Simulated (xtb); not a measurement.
xtb input:

```bash
xtb mol.xyz --gfn 1 --sp --chrg -1 --uhf 0
```
mol.xyz:
```
4

C     -0.03124793    -0.06375843    -1.25786558
C      0.00426770    -0.02343511    -0.00300284
H      0.07165628    -0.76285566    -2.05909856
O      0.01127814     0.16075211     1.20303864
```

Problem. What final total energy does it print?

Solution. -9.62390 Eh (GFN1-xTB).

It need not be the lowest isomer of its formula. Whether it binds its extra electron was not tested at this geometry.
